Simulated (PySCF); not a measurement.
**H3NO (hydroxylamine): levels of theory compared**

We compute a comparison of 5 runs (B3LYP/6-31G*, PBE/def2-SVP, B3LYP/6-311G**, MP2/aug-cc-pVDZ) of H3NO (hydroxylamine). The job is set up through a Python script.

The calculation is run with PySCF 2.14.0.

## Step 1: The molecule

H3NO: 5 atoms, total charge 0, spin state singlet. As SMILES, `NO`. The shape is that of a PBE0-D4/def2-TZVP optimisation. This is one conformer, not always the lowest.

Bond lengths: N1–O2 1.422 Å, N1–H3 1.016 Å, N1–H4 1.016 Å, O2–H5 0.960 Å. Angles: N1–O2–H5 102.8°, O2–N1–H3 104.5°, O2–N1–H4 104.5°, H3–N1–H4 106.0°.

## Step 2: Energy and forces at B3LYP/6-31G(d) (spherical functions) (run 1)

Input file input.py:

```python
from pyscf import gto, dft

molecule = gto.Mole()
molecule.atom = '''
N     -0.165120    -0.361290    -0.321170
O      0.364460     0.666040     0.508060
H     -0.162690    -1.190020     0.266770
H     -1.141650    -0.109840    -0.446210
H      1.105010     0.995100    -0.007440
'''
molecule.charge = 0
molecule.verbose = 4
molecule.max_memory = 1860
molecule.basis = '6-31g*'
molecule.build()

myscf = dft.RKS(molecule)
myscf.xc = 'b3lyp'
myscf.conv_tol = 1e-10
myscf.grids.level = 5
myscf.kernel()
if not myscf.converged:
    myscf = myscf.newton().run(myscf.mo_coeff, myscf.mo_occ)

e_tot = myscf.e_tot
print('E = %.10f Eh' % e_tot)
grad = myscf.nuc_grad_method().kernel()
myscf.analyze()
```

Started as:

```
$ OMP_NUM_THREADS=1 python input.py
```

What it wrote:

```text
PySCF version 2.14.0

[INPUT] num. atoms = 5
[INPUT] num. electrons = 18
[INPUT] charge = 0
[INPUT] spin (= nelec alpha-beta = 2S) = 0
[INPUT] symmetry False subgroup None
[INPUT] Mole.unit = angstrom
[INPUT] Symbol           X                Y                Z      unit          X                Y                Z       unit  Magmom
[INPUT]  1 N     -0.165120000000  -0.361290000000  -0.321170000000 AA   -0.312031577688  -0.682739151544  -0.606923339427 Bohr   0.0
[INPUT]  2 O      0.364460000000   0.666040000000   0.508060000000 AA    0.688729583359   1.258633188005   0.960094254847 Bohr   0.0
[INPUT]  3 H     -0.162690000000  -1.190020000000   0.266770000000 AA   -0.307439543205  -2.248811882755   0.504122238250 Bohr   0.0
[INPUT]  4 H     -1.141650000000  -0.109840000000  -0.446210000000 AA   -2.157405830110  -0.207567517522  -0.843214694042 Bohr   0.0
[INPUT]  5 H      1.105010000000   0.995100000000  -0.007440000000 AA    2.088166264906   1.880466466555  -0.014059562367 Bohr   0.0

[... 58 lines left out ...]
converged SCF energy = -131.701405388503
[... 17 lines left out ...]
Two-electron Energy =                   87.032162256620893
[... 5 lines left out ...]
MO #2   energy= -14.3549481347956  occ= 2
[... 3 lines left out ...]
MO #6   energy= -0.492714916177049 occ= 2
[... 3 lines left out ...]
MO #10  energy= 0.087542391840283  occ= 0
[... 3 lines left out ...]
MO #14  energy= 0.639575892556368  occ= 0
[... 3 lines left out ...]
MO #18  energy= 0.858137101685869  occ= 0
[... 3 lines left out ...]
MO #22  energy= 1.05958106171271   occ= 0
[... 3 lines left out ...]
MO #26  energy= 1.52256216346779   occ= 0
[... 3 lines left out ...]
MO #30  energy= 2.31856584309598   occ= 0
[... 3 lines left out ...]
MO #34  energy= 2.79653494302768   occ= 0
[... 3 lines left out ...]
pop of  0 N 2s            1.41552
pop of  0 N 3s            0.00592
pop of  0 N 2px           1.31349
pop of  0 N 2py           1.03676
pop of  0 N 2pz           1.49721
pop of  0 N 3px           0.00525
pop of  0 N 3py           0.00359
pop of  0 N 3pz           0.00892
pop of  0 N 3dxy          0.00090
pop of  0 N 3dyz          0.00452
pop of  0 N 3dz^2         0.00221
pop of  0 N 3dxz          0.00182
pop of  0 N 3dx2-y2       0.00371
pop of  1 O 1s            1.99995
pop of  1 O 2s            1.68786
pop of  1 O 3s            0.00495
pop of  1 O 2px           1.57799
pop of  1 O 2py           1.53297
pop of  1 O 2pz           1.62923
pop of  1 O 3px           0.00357
pop of  1 O 3py           0.00367
pop of  1 O 3pz           0.00107
pop of  1 O 3dxy          0.00167
pop of  1 O 3dyz          0.00290
pop of  1 O 3dz^2         0.00205
pop of  1 O 3dxz          0.00425
pop of  1 O 3dx2-y2       0.00134
pop of  2 H 1s            0.77566
pop of  2 H 2s            0.01360
pop of  3 H 1s            0.77563
pop of  3 H 2s            0.01360
pop of  4 H 1s            0.65130
pop of  4 H 2s            0.01702
 ** Mulliken atomic charges  **
charge of    0N =     -0.29972
charge of    1O =     -0.45346
charge of    2H =      0.21074
charge of    3H =      0.21077
charge of    4H =      0.33168
Dipole moment(X, Y, Z, Debye): -0.28998, -0.42004, -0.23359
```

Wall time 6.3 s (1 thread of Intel Xeon at 2.70GHz, shared host); peak memory 0.39 GiB.

## Step 3: Energy and gradient at B3LYP/6-31G(d) (Cartesian functions) (run 2)

Input file input.xyz:

```xyz
5

N     -0.165120    -0.361290    -0.321170
O      0.364460     0.666040     0.508060
H     -0.162690    -1.190020     0.266770
H     -1.141650    -0.109840    -0.446210
H      1.105010     0.995100    -0.007440
```

Input file calc.py:

```python
# hydroxylamine
from pyscf import gto, dft

mol = gto.M(
    atom='input.xyz',
    spin=0,
    verbose=3,
    basis='6-31g*',
    max_memory=1860,
    cart=True,
)

ks = dft.RKS(mol, xc='b3lyp')
ks.conv_tol = 1e-10
ks.grids.level = 5
ks.kernel()
if not ks.converged:
    ks = ks.newton().run(ks.mo_coeff, ks.mo_occ)

e_tot = ks.e_tot
print('E = %.10f Eh' % e_tot)
grad = ks.nuc_grad_method().kernel()
dip = ks.dip_moment()
pop, q = ks.mulliken_pop()
```

Started as:

```
$ OMP_NUM_THREADS=1 python calc.py
```

What it wrote:

```text
converged SCF energy = -131.704439814392
E = -131.7044398144 Eh
--------------- RKS gradients ---------------
         x                y                z
0 N    -0.0018258034     0.0061726618     0.0118445675
1 O     0.0031993455    -0.0057417764    -0.0130769623
2 H     0.0008048173     0.0031863523    -0.0034107896
3 H     0.0045702879    -0.0009978843    -0.0006558670
4 H    -0.0067496247    -0.0026190210     0.0052999234
----------------------------------------------
Dipole moment(X, Y, Z, Debye): -0.29215, -0.42137, -0.23260
 ** Mulliken pop  **
pop of  0  N 1s           1.99198
pop of  0  N 2s           0.81299
pop of  0  N 3s           0.86537
pop of  0  N 2px          0.82541
pop of  0  N 2py          0.69058
pop of  0  N 2pz          0.90081
pop of  0  N 3px          0.46603
pop of  0  N 3py          0.31485
pop of  0  N 3pz          0.58308
pop of  0  N 3dxx         0.01519
pop of  0  N 3dxy         0.00515
pop of  0  N 3dxz         0.00456
pop of  0  N 3dyy         0.01321
pop of  0  N 3dyz         0.01915
pop of  0  N 3dzz        -0.01261
pop of  1  O 1s           1.99263
pop of  1  O 2s           0.91379
pop of  1  O 3s           0.97393
pop of  1  O 2px          0.96899
pop of  1  O 2py          0.93921
pop of  1  O 2pz          0.97873
pop of  1  O 3px          0.57337
pop of  1  O 3py          0.56554
pop of  1  O 3pz          0.60154
pop of  1  O 3dxx         0.01191
pop of  1  O 3dxy         0.00398
pop of  1  O 3dxz         0.01001
pop of  1  O 3dyy         0.00332
pop of  1  O 3dyz         0.01111
pop of  1  O 3dzz        -0.00210
pop of  2  H 1s           0.51756
pop of  2  H 2s           0.16771
pop of  3  H 1s           0.51755
pop of  3  H 2s           0.16768
pop of  4  H 1s           0.48220
pop of  4  H 2s           0.10560
 ** Mulliken atomic charges  **
charge of    0N =     -0.49573
charge of    1O =     -0.54596
charge of    2H =      0.31473
charge of    3H =      0.31477
charge of    4H =      0.41219
```

Wall time 7.5 s (1 thread of Intel Xeon at 2.70GHz, shared host); peak memory 0.41 GiB.

Runs 3 to 4 aren't shown in full; the table further down has their settings and results.

## Step 4: Energy and forces at MP2/aug-cc-pVDZ (run 5)

Input file calc.py:

```python
from pyscf import gto, scf, mp

system = gto.M(
    atom='''
N       -0.165120      -0.361290      -0.321170
O        0.364460       0.666040       0.508060
H       -0.162690      -1.190020       0.266770
H       -1.141650      -0.109840      -0.446210
H        1.105010       0.995100      -0.007440
''',
    verbose=4,
    spin=0,
    basis='aug-cc-pvdz',
    max_memory=1860,
    charge=0,
)

mf = scf.RHF(system)
mf.conv_tol = 1e-10
mf.kernel()
if not mf.converged:
    mf = mf.newton().run(mf.mo_coeff, mf.mo_occ)

pt = mp.MP2(mf, frozen=2).run()
etot = pt.e_tot
print(f'total energy: {etot:.8f} hartree')
grad = pt.nuc_grad_method().kernel()
mf.analyze()
```

Started as:

```
$ OMP_NUM_THREADS=1 python calc.py
```

What it wrote:

```text
PySCF version 2.14.0

[INPUT] num. atoms = 5
[INPUT] num. electrons = 18
[INPUT] charge = 0
[INPUT] spin (= nelec alpha-beta = 2S) = 0
[INPUT] symmetry False subgroup None
[INPUT] Mole.unit = angstrom
[INPUT] Symbol           X                Y                Z      unit          X                Y                Z       unit  Magmom
[INPUT]  1 N     -0.165120000000  -0.361290000000  -0.321170000000 AA   -0.312031577688  -0.682739151544  -0.606923339427 Bohr   0.0
[INPUT]  2 O      0.364460000000   0.666040000000   0.508060000000 AA    0.688729583359   1.258633188005   0.960094254847 Bohr   0.0
[INPUT]  3 H     -0.162690000000  -1.190020000000   0.266770000000 AA   -0.307439543205  -2.248811882755   0.504122238250 Bohr   0.0
[INPUT]  4 H     -1.141650000000  -0.109840000000  -0.446210000000 AA   -2.157405830110  -0.207567517522  -0.843214694042 Bohr   0.0
[INPUT]  5 H      1.105010000000   0.995100000000  -0.007440000000 AA    2.088166264906   1.880466466555  -0.014059562367 Bohr   0.0

[... 68 lines left out ...]
Nuclear Repulsion Energy =              39.593666412367490
[... 8 lines left out ...]
MO #3   energy= -1.40648011692055  occ= 2
[... 6 lines left out ...]
MO #10  energy= 0.038963707350903  occ= 0
[... 6 lines left out ...]
MO #17  energy= 0.2108229021666    occ= 0
[... 6 lines left out ...]
MO #24  energy= 0.422866672264202  occ= 0
[... 6 lines left out ...]
MO #31  energy= 0.61527970320764   occ= 0
[... 6 lines left out ...]
MO #38  energy= 0.942520162516732  occ= 0
[... 6 lines left out ...]
MO #45  energy= 1.30800817558702   occ= 0
[... 6 lines left out ...]
MO #52  energy= 1.98700544648725   occ= 0
[... 6 lines left out ...]
MO #59  energy= 2.44903287207041   occ= 0
[... 6 lines left out ...]
MO #66  energy= 3.20006152223389   occ= 0
[... 6 lines left out ...]
MO #73  energy= 4.25698575515764   occ= 0
[... 42 lines left out ...]
pop of  1 O 3dx2-y2       0.00132
pop of  1 O 4dxy          0.00033
pop of  1 O 4dyz          0.00028
pop of  1 O 4dz^2         0.00031
pop of  1 O 4dxz          0.00010
pop of  1 O 4dx2-y2       0.00009
pop of  2 H 1s            0.76357
pop of  2 H 2s            0.00900
pop of  2 H 3s            0.00370
pop of  2 H 2px           0.00207
pop of  2 H 2py           0.00185
pop of  2 H 2pz           0.00243
pop of  2 H 3px           0.00111
pop of  2 H 3py           0.00050
pop of  2 H 3pz           0.00085
pop of  3 H 1s            0.76354
pop of  3 H 2s            0.00900
pop of  3 H 3s            0.00370
pop of  3 H 2px           0.00265
pop of  3 H 2py           0.00062
pop of  3 H 2pz           0.00308
pop of  3 H 3px           0.00119
pop of  3 H 3py           0.00069
pop of  3 H 3pz           0.00059
pop of  4 H 1s            0.62147
pop of  4 H 2s            0.01330
pop of  4 H 3s            0.00570
pop of  4 H 2px           0.00315
pop of  4 H 2py           0.00248
pop of  4 H 2pz           0.00151
pop of  4 H 3px           0.00091
pop of  4 H 3py           0.00092
pop of  4 H 3pz           0.00061
 ** Mulliken atomic charges  **
charge of    0N =     -0.29638
charge of    1O =     -0.48342
charge of    2H =      0.21491
charge of    3H =      0.21495
charge of    4H =      0.34994
Dipole moment(X, Y, Z, Debye): -0.30581, -0.49784, -0.32968
```

It took 6 s on 1 thread of Intel Xeon at 2.70GHz, shared host; peak memory 0.4 GiB.

## Step 5: The series

```tsv
run	level	Cartesian functions	integration grid	energy (Eh)	dipole moment (D) of the reference	HOMO energy (eV)	LUMO energy (eV)	wall time
1	B3LYP/6-31G* (spherical functions)	no	5	-131.701405	0.56	-6.73	2.38	6.3 s
2	B3LYP/6-31G* (Cartesian functions)	yes	5	-131.704440	0.56	-6.76	2.35	7.5 s
3	PBE/def2-SVP	no	5	-131.463644	0.52	-5.28	1.17	7.5 s
4	B3LYP/6-311G**	no	5	-131.756454	0.61	-6.94	1.20	9.3 s
5	MP2/aug-cc-pVDZ	no	–	-131.405706	0.67	-11.63	1.06	6 s
```

## Step 6: Summary of results

| quantity | value |
| --- | --- |
| run 5: total energy | -131.40571 Eh |
| run 5: dipole moment (Hartree–Fock density) | 0.67 D |
| run 5: HOMO energy (Hartree–Fock orbitals) | -11.63 eV |
| run 5: LUMO energy (Hartree–Fock orbitals) | 1.06 eV |
| run 5: HOMO–LUMO gap (Hartree–Fock orbitals) | 12.69 eV |
| run 5: correlation energy (2 core orbitals frozen) | -391.5 mEh |
| run 5: largest force on an atom | 0.819 eV/Å |

**Reading.** Over runs 1, 2, 3, 4 the dipole moment (its size) runs from 0.52 D (PBE/def2-SVP) to 0.61 D (B3LYP/6-311G**). The two ends differ in method and basis. Over runs 1, 2, 3, 4 the HOMO–LUMO gap runs from 6.45 eV (PBE/def2-SVP) to 9.11 eV (B3LYP/6-31G*). Totals of different functionals can't be ranked against each other. All runs together took 37 s, the longest 9.3 s.
